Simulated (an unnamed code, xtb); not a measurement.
One start relaxed at several levels (xtb for GFN2-xTB, else the unnamed code in def2-TZVP; correlated levels with the program's default frozen cores; the unnamed code runs restricted): SiH4 (intended: SMILES [SiH4]), every atom displaced at random, sigma 0.40 A.

```xyz
5

Si     0.1915     0.1330    -0.0851
H     -1.6809    -0.5870     0.0467
H      0.0473     0.5189     1.3123
H      0.3636     1.4048    -0.8517
H      1.0786    -1.4696    -0.4223
```
Charge 0, spin multiplicity 1.

Bonds are judged by distance (1.2 times the sum of covalent radii, 1.32 for bridging hydrogen, 1.5 where pieces are held stiffly; atoms across a flat four-ring of two O, N, S or halogen bridges, and doubly bridged s-block atoms, are not joined).

| level | first stationary point | lowering from it (kcal/mol) | final structure | point group | Si–H bonds (Å) | lowest mode (cm⁻¹) | rough cost (core-s, shared machine) |
|---|---|---|---|---|---|---|---|
| GFN2-xTB | minimum | 0.0 | same bonds | Td | 1.461 | 792 | - |
| HF | minimum | 0.0 | same bonds | Td | 1.475 | 1011 | 5 |
| MP2 | minimum | 0.0 | same bonds | Td | 1.477 | 950 | 10 |
| CCSD(T) | minimum | 0.0 | same bonds | Td | 1.480 to 1.481 | 930 | 40 |
